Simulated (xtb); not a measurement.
xtb input:

```bash
xtb mol.xyz --gfnff --opt tight --chrg 0 --uhf 1
```
mol.xyz:
```
2

C     -0.00000000    -0.00000000    -0.62581248
N      0.00000000     0.00000000     0.53641070
```

Problem. Predict the final energy.

Solution. -0.46210 Eh (GFN-FF).
